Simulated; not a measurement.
The input, for the program:

```yaml
crystal:
  periodic: [false, false, false]
  atoms:
    - {symbol: Al, position_ang: [0.000000, 0.033682, 0.621048]}
    - {symbol: C, position_ang: [0.000000, -0.124908, -1.222629]}
    - {symbol: H, position_ang: [0.000000, 0.586788, -2.055880]}
basis:
  gaussian: {orbitals: STO-3G}
magnetization: {spin_polarized: false}
correlation: {method: ccsdt_q_b, electrons: outside_noble_gas, diis_vectors: 4}
output: {forces: true}
```

```sh
$ dft run in.yaml --threads 1 --pin off --events-out ev --progress --plain --max-ram 2393MiB
```

(1) Roughly how long does this take on 1 thread of Arm Neoverse V1, shared host, and how much host memory?

```
241 factors; integrals over basis functions are off by at most 3.2e-8 eV
mean field evaluation 1: about -7526.1854 eV, gradient 2.6e1 eV
mean field evaluation 2: about -7526.2034 eV, gradient 2.6e1 eV
mean field evaluation 4: about -7529.8320 eV, gradient 3.9e0 eV
mean field evaluation 8: about -7530.1451 eV, gradient 6.6e-2 eV
mean field evaluation 16: about -7530.1773 eV, gradient 3.4e-1 eV
mean field evaluation 32: about -7530.1326 eV, gradient 6.5e-2 eV
mean field evaluation 64: about -7530.1436 eV, gradient 3.1e-6 eV
mean field evaluation 96: about -7497.9659 eV, gradient 1.2e-2 eV
mean field evaluation 128: about -7522.3844 eV, gradient 2.7e-1 eV
mean field -7530.50902881 eV, -276.7411024465 hartree, gradient 5.7e-7 eV, S^2 0.000000; 7 other end points of the search recorded, 0 dependent functions left out; unrestricted orbitals would lower it
determinant -7530.50902881 eV, -276.7411024465 hartree, with singles and doubles -7532.73943192 eV, -276.8230682490 hartree
determinant -7530.14358915 eV, -276.7276727867 hartree, with singles and doubles -7533.14662033 eV, -276.8380321469 hartree
determinant -7530.50902881 eV, -276.7411024465 hartree, with singles and doubles -7533.01628827 eV, -276.8332425320 hartree
determinant -7530.14358915 eV, -276.7276727867 hartree, with singles and doubles -7533.21903089 eV, -276.8406931861 hartree
mean field evaluation 160: about -7529.4862 eV, gradient 5.8e0 eV
...
cycle  39  -3.29940103 eV  change    4.3e-7 eV  update   9.7e-7
cycle  40  -3.29940265 eV  change   -1.6e-6 eV  update   8.2e-7
cycle  41  -3.29940274 eV  change   -8.9e-8 eV  update   5.5e-7
cycle  42  -3.29940227 eV  change    4.7e-7 eV  update   3.7e-7
cycle  43  -3.29940166 eV  change    6.0e-7 eV  update   3.5e-7
cycle  44  -3.29940104 eV  change    6.3e-7 eV  update   2.2e-7
cycle  45  -3.29940089 eV  change    1.5e-7 eV  update   1.7e-7
cycle  46  -3.29940046 eV  change    4.3e-7 eV  update   1.7e-7
cycle  47  -3.29940031 eV  change    1.6e-7 eV  update   1.3e-7
cycle  48  -3.29940023 eV  change    7.7e-8 eV  update   1.1e-7
perturbative correction -0.02837157 eV, -0.0010426359 hartree
the calculation of the forces begins
Total energy: -7533.47136095 eV, -276.8499661448 hartree
Atom 0 at     0.000000     0.033682     0.621048 Å, force    -0.000000     0.110350    -1.280090 eV/Å
Atom 1 at     0.000000    -0.124908    -1.222629 Å, force    -0.000000    -1.157644     1.935149 eV/Å
Atom 2 at     0.000000     0.586788    -2.055880 Å, force     0.000000     1.047294    -0.655059 eV/Å
Dipole moment:     0.000000     0.019636     0.473658 e Å
```

Forces (eV/Å):
```
Al   0.000  0.110 -1.280
C    0.000 -1.158  1.935
H    0.000  1.047 -0.655
```

Results:

(1) 2.2 s wall and 0.14 GiB.
